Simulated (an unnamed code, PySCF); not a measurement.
Breaking the C1–H3 bond in CH2O (SMILES C=O) (multiplicity 1 held, fragments rigid). Energies count from the point at 1.108 Å.
Geometry at that point (charge 0, multiplicity 1):
| atom | x (Å) | y (Å) | z (Å) |
|---|---|---|---|
| C | -0.5167 | 0.0983 | 0.0005 |
| O | 0.6610 | -0.1258 | -0.0006 |
| H | -1.2695 | -0.7141 | 0.0007 |
| H | -0.9186 | 1.1303 | 0.0013 |

U- levels take the lowest unrestricted solution at each point, which mixes spins at long bonds. Active spaces are followed from a long bond inwards. Levels need not reach the same state.

Cores are frozen in the correlated methods. Rows in 6-31G* carry no dispersion term and start afresh at each structure (6-31G* with six Cartesian d functions).

The values were computed with the unnamed code with Gaussian orbitals; PySCF for 6-31G* rows.

Q: What is the computed energy at R = 3.544 Å (FIC-MRCISD+Q on CASSCF(2,2)/cc-pVTZ)?

A: 4.10 eV

Q: What energy at R = 3.544 Å does R-B3LYP/6-31G* give?

A: 5.61 eV

Q: Give the energy at R = 3.544 Å at the level U-B3LYP/cc-pVTZ.

A: 4.05 eV

Doubts at one or more of the structures used: a restricted determinant that unrestricted orbitals would lower (R-B3LYP/6-31G*); a spin-contaminated determinant (U-B3LYP/cc-pVTZ).
